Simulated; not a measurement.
# BHF2 (SMILES FBF): CCSD/def2-TZVPP

What is the vertical singlet–triplet gap of BHF2 at CCSD/def2-TZVPP? 

Program for the calculation: unnamed code.

46 further runs of the same task are left out: 46 set aside as unsound or not needed.

### Step 1. The system as given

BHF2 has 4 atoms, charge 0, and is taken as a singlet. As SMILES, `FBF`. The coordinates come from a PBE0-D4/def2-TZVP relaxation.

Bond lengths: F1–B2 1.313 Å, B2–F3 1.313 Å, B2–H4 1.191 Å. Angles: F1–B2–F3 118.1°, F1–B2–H4 121.0°, F3–B2–H4 121.0°.

### Step 2. The energy at CCSD/def2-TZVPP

input.yaml

```yaml
crystal:
  periodic: [false, false, false]
  atoms:
    - {symbol: F, position_ang: [1.154300, 0.456900, -0.361900]}
    - {symbol: B, position_ang: [-0.001900, -0.031000, 0.025200]}
    - {symbol: F, position_ang: [-1.095400, 0.528700, -0.438900]}
    - {symbol: H, position_ang: [-0.057000, -0.954600, 0.775600]}
basis:
  gaussian:
    orbitals: def2-TZVPP
magnetization:
  spin_polarized: false
correlation:
  method: ccsd
  frozen_orbitals: {B: 1, F: 1, H: 0}
accuracy: high
scf:
  omitted_lower_state_checks: [cluster_reference, increment]
```

Started as:

```console
dft run input.yaml --threads 1 --pin off --max-ram 3480MiB --events-out events.jsonl --progress --plain --runs-dir runs
```

Output (excerpt; [...] marks lines left out):

```text
Warning: RAYON_NUM_THREADS=1 ignored (pool sized by the plan → 1); use --threads N
Functional definition: HF
  name "HF"
[...]
1729 factors; integrals over basis functions are off by at most 3.4e-9 eV
[...]
mean field -6105.31260695 eV, -224.3660999757 hartree, gradient 3.7e-8 eV, S^2 0.000000; 0 other end points of the search recorded, 0 dependent functions left out
3 core orbitals not correlated: weight in the atoms' cores, before any rotation towards them, 1.000 or more for the frozen orbitals, at most 0.000 for the correlated occupied ones
reference -6105.31260695 eV, -224.3660999757 hartree; 9, 9 occupied and 95, 95 virtual orbitals, 1729 factors
second order -16.20496265 eV of doubles, -0.00000000 eV of singles
cycle   1  -16.03645743 eV  change    1.7e-1 eV  update   8.1e-2
[...]
cycle  18  -16.41682489 eV  change    1.0e-9 eV  update   1.5e-9
Total energy: -6121.72943184 eV, -224.9694071627 hartree
Checks for a lower state left out: cluster_reference, increment
```

Run time: 15 s. Hardware: 1 thread of Intel Xeon Platinum 8175M at 2.50GHz (Skylake/Cascade Lake), shared host; peak memory 0.83 GiB.

### Step 3. The triplet

run.yaml

```yaml
crystal:
  periodic: [false, false, false]
  atoms:
    - {symbol: F, position_ang: [1.154300, 0.456900, -0.361900]}
    - {symbol: B, position_ang: [-0.001900, -0.031000, 0.025200]}
    - {symbol: F, position_ang: [-1.095400, 0.528700, -0.438900]}
    - {symbol: H, position_ang: [-0.057000, -0.954600, 0.775600]}
basis:
  gaussian:
    orbitals: def2-TZVPP
magnetization:
  spin_polarized: true
  initial_magnetization: 2
correlation:
  method: ccsd
  frozen_orbitals: {B: 1, F: 1, H: 0}
accuracy: high
scf:
  omitted_lower_state_checks: [cluster_reference, increment]
```

Started as:

```console
dft run run.yaml --threads 1 --pin off --max-ram 3480MiB --events-out events.jsonl --progress --plain --runs-dir runs
```

Output (excerpt; [...] marks lines left out):

```text
Warning: RAYON_NUM_THREADS=1 ignored (pool sized by the plan → 1); use --threads N
Functional definition: HF
  name "HF"
[...]
1729 factors; integrals over basis functions are off by at most 3.4e-9 eV
[...]
mean field -6097.23795144 eV, -224.0693618589 hartree, gradient 3.5e-8 eV, S^2 2.005457; 0 other end points of the search recorded, 0 dependent functions left out
3 core orbitals not correlated: weight in the atoms' cores, before any rotation towards them, 1.000 or more for the frozen orbitals, at most 0.000 for the correlated occupied ones
reference -6097.23795144 eV, -224.0693618589 hartree; 10, 8 occupied and 94, 96 virtual orbitals, 1729 factors
second order -15.86254194 eV of doubles, -0.00000000 eV of singles
cycle   1  -15.61377113 eV  change    2.5e-1 eV  update   1.0e-1
[...]
cycle  29  -16.10841953 eV  change  -9.6e-10 eV  update  5.9e-10
Total energy: -6113.34637097 eV, -224.6613353581 hartree
Checks for a lower state left out: cluster_reference, increment
```

Wall time 58 s (1 thread of Intel Xeon Platinum 8175M at 2.50GHz (Skylake/Cascade Lake), shared host); peak memory 1.8 GiB.

### Step 4. Summary of results

Level: CCSD/def2-TZVPP, 3 core orbitals frozen.

| quantity | value |
| --- | --- |
| singlet: total energy | -224.96941 Eh |
| singlet: correlation energy (3 core orbitals frozen) | -603.3 mEh |
| singlet: T1 diagnostic | 0.013 |
| triplet: total energy | -224.66134 Eh |
| triplet: correlation energy (3 core orbitals frozen) | -592.0 mEh |
| triplet: ⟨S²⟩ of the reference determinant | 2.005 |
| triplet: T1 diagnostic | 0.031 |
| vertical energy of the triplet above the singlet | 8.383 eV |

In words: At this shape the triplet lies 8.38 eV (193 kcal/mol) above the singlet.
